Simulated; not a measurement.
GaS (P6₃/mmc, No. 194) was calculated with PBE0-D3(BJ) (plane waves, PAW).

The input as run:

Input:
```yaml
crystal:
  lattice:
    - [3.5904164943, 0.0, 0.0]
    - [-1.7952082471, 3.1093918942, 0.0]
    - [0.0, 0.0, 15.4471211827]
  atoms:
    - { symbol: Ga, position: [0.3333333333, 0.6666666667, 0.1707627727] }
    - { symbol: Ga, position: [0.6666666667, 0.3333333333, 0.6707627727] }
    - { symbol: Ga, position: [0.6666666667, 0.3333333333, 0.8292372273] }
    - { symbol: Ga, position: [0.3333333333, 0.6666666667, 0.3292372273] }
    - { symbol: S, position: [0.3333333333, 0.6666666667, 0.6003253231] }
    - { symbol: S, position: [0.6666666667, 0.3333333333, 0.1003253231] }
    - { symbol: S, position: [0.6666666667, 0.3333333333, 0.3996746769] }
    - { symbol: S, position: [0.3333333333, 0.6666666667, 0.8996746769] }
kpoints:
  mp_grid: { grid: [12, 12, 2] }
hamiltonian:
  xc: pbe0
  pseudopotentials: { kind: paw }
  dispersion: d3bj
scf:
  occupations: { method: gaussian, width: 0.02 }
output:
  forces: true
  stress: true
  eigenvalues: true
basis:
  ecutwfc: 500
  ecutrho_ratio: 4
  xc_grid: 2
magnetization:
  spin_polarized: false
```

Task: How many irreducible k-points, plane waves at Γ does the program set up, and what pressure does the run end with?

Result: 38 irreducible k-points, 4437 plane waves at Γ; P = -2.23 GPa, so the cell is stretched on average and its volume would shrink at this level.

From the output:

```
WARN output.stress: scf.convergence.dr2_threshold = 1e-7 eV (the SCF's general default) is looser than the 8e-10 eV advised for a printed stress (1e-10 eV for …
WARN output.stress: scf.exx.energy_threshold = 1e-6 eV is looser than the 8e-8 eV advised for a stress under a hybrid functional (1e-8 eV for each atom of the …
Crystal: 8 atoms, lattice volume = 172.452 Å³
Basis set: ecut = 500 eV, 4437 PW (Γ), exchange–correlation on 54×54×240 points (8 copies of the dense FFT grid, shifted against one another)
Bands: 46, of which v1, the nominal top of the filled ones, is band 38 counted from 1 (37 counted from 0)
Symmetry: 24 space group operations
Space group: P63/mmc (ITA 194), of the structure as read, at distance tolerance 5.6e-5 Å
k-points: 38 of 288
Functional: x = pbe(κ = 0.804, μ = 0.2195149727645171), c = pbe(β = 0.06672455060314922), warm-up for x = 0.75 pbe(κ = 0.804, μ = 0.2195149727645171) + 0.25 exact, c = pbe(β = 0.06672455060314922)
SCF iter   1: F=—  HF=-18747.821021 eV  |F-HF|=—  |Δ(HF+E_count)|=         —  Δρ=1.57e-3  dr2=4.43e-3
SCF iter   2: F=—  HF=-18747.820828 eV  |F-HF|=—  |Δ(HF+E_count)|=   1.93e-4  Δρ=6.00e-4  dr2=8.93e-4
  ...
Crystal: 8 atoms, lattice volume = 172.452 Å³
Initial density: handed on by an earlier stage of this run
Functional: x = 0.75 pbe(κ = 0.804, μ = 0.2195149727645171) + 0.25 exact, c = pbe(β = 0.06672455060314922)
Crystal: 8 atoms, lattice volume = 172.452 Å³
SCF iter   5: F=—  HF=-18753.137669 eV  |F-HF|=—  |Δ(HF+E_count)|=   8.14e-9  Δρ=4.82e-7  dr2=2.65e-9
SCF iter   6: F=-18753.137669 eV  HF=-18753.137669 eV  |F-HF|=2.55e-10  |Δ(HF+E_count)|=   1.61e-8  Δρ=6.59e-7  dr2=6.83e-10
SCF 3 converged in 6 iterations: F = -18753.137669 eV  dr2 = 6.83e-10
Free energy (F): -18753.137669 eV
Internal energy: -18753.137669 eV  (E = F + TS)
E sigma→0 (E₀):  -18753.137669 eV
Fermi energy:    6.962090 eV
--- Stress (GPa, compression-positive) ---
       -2.381912       0.000000       0.000000
        0.000000      -2.381912      -0.000000
        0.000000      -0.000000      -1.919121
  P = ⅓ Tr σ = -2.2276 GPa (-22.276 kbar)
```

The PAW data were made under PBE.

Note: cell and atoms aren't relaxed at this level (pressure -2.2 GPa).
